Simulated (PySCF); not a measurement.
# U-r2SCAN/cc-pVTZ run of BNH3O (SMILES N[B]O)

What is the vertical ionisation energy of BNH3O at U-r2SCAN/cc-pVTZ? 

Program for the calculation: PySCF 2.14.0.

## (1) Starting point

The species is BNH3O (6 atoms), meant as a doublet with charge 0. As SMILES, `N[B]O`. The coordinates come from a PBE0-D4/def2-TZVP relaxation. This is one conformer, not always the lowest.

Bond lengths: N1–B2 1.390 Å, B2–O3 1.359 Å, N1–H4 1.002 Å, N1–H5 1.010 Å, O3–H6 0.958 Å. Angles: N1–B2–O3 122.6°, B2–N1–H4 122.8°, B2–N1–H5 122.6°, B2–O3–H6 113.3°, H4–N1–H5 114.6°.

## (2) The energy at U-r2SCAN/cc-pVTZ

File input.xyz:

```xyz
6

N     -0.781300     0.184600    -0.560400
B      0.032600    -0.490400     0.341500
O      1.270200    -0.047100     0.684600
H     -1.694900    -0.139800    -0.815500
H     -0.498900     1.042700    -1.012000
H      1.714300    -0.614000     1.315700
```

File calc.py:

```python
# N[B]O
from pyscf import gto, dft

molecule = gto.Mole()
molecule.atom = 'input.xyz'
molecule.charge = 0
molecule.basis = 'cc-pvtz'
molecule.max_memory = 1860
molecule.spin = 1
molecule.verbose = 3
molecule.build()

calc0 = dft.UKS(molecule)
calc0.xc = 'r2scan'
calc0.grids.level = 0
calc0.conv_tol = 1e-10
calc0.kernel()
if not calc0.converged:
    calc0 = calc0.newton().run(calc0.mo_coeff, calc0.mo_occ)

e_tot = calc0.e_tot
print(f'total energy: {e_tot:.8f} hartree')
```

Launch:

```bash
$ OMP_NUM_THREADS=1 python calc.py
```

Log:

```text
WARN: HOMO -0.167047527884057 >= LUMO -0.16704752788406

converged SCF energy = -156.634616743783  <S^2> = 0.75426768  2S+1 = 2.0042631
total energy: -156.63461674 hartree
```

Wall time 5.4 s (1 thread of AMD EPYC 7R43 (Zen 3), shared host); peak memory 0.44 GiB.

## (3) The singlet cation, same level

File calc.py:

```python
from pyscf import gto, dft

mol = gto.M(
    atom=[
    ('N', (-0.781300, 0.184600, -0.560400)),
    ('B', (0.032600, -0.490400, 0.341500)),
    ('O', (1.270200, -0.047100, 0.684600)),
    ('H', (-1.694900, -0.139800, -0.815500)),
    ('H', (-0.498900, 1.042700, -1.012000)),
    ('H', (1.714300, -0.614000, 1.315700)),
],
    spin=0,
    basis='cc-pvtz',
    max_memory=1860,
    verbose=3,
    charge=1,
)

calc0 = dft.RKS(mol)
calc0.xc = 'r2scan'
calc0.conv_tol = 1e-10
calc0.grids.level = 0
calc0.kernel()
if not calc0.converged:
    calc0 = calc0.newton().run(calc0.mo_coeff, calc0.mo_occ)

etot = calc0.e_tot
print('E(%s) = %.9f' % ('R2SCAN', etot))
```

Launch:

```bash
$ OMP_NUM_THREADS=1 python calc.py
```

Log:

```text
converged SCF energy = -156.337467466499
E(R2SCAN) = -156.337467466
```

It took 4.5 s on 1 thread of AMD EPYC 7R43 (Zen 3), shared host; peak memory 0.43 GiB.

## (4) Results

Level: U-r2SCAN/cc-pVTZ.

| quantity | value |
| --- | --- |
| doublet BNH3O: total energy | -156.63462 Eh |
| doublet BNH3O: dipole moment | 0.49 D |
| doublet BNH3O: HOMO energy (highest over α and β) | -4.44 eV |
| doublet BNH3O: LUMO energy (lowest over α and β) | -1.08 eV |
| doublet BNH3O: ⟨S²⟩ | 0.754 |
| singlet cation: total energy | -156.33747 Eh |
| singlet cation: HOMO energy | -13.91 eV |
| singlet cation: LUMO energy | -11.04 eV |
| singlet cation: HOMO–LUMO gap | 2.87 eV |
| vertical ionisation energy (to the singlet cation) | 8.086 eV |

In words: Removing an electron at fixed nuclei costs 8.09 eV (186 kcal/mol). Only the singlet of the ionised species was computed; a triplet could lie lower.
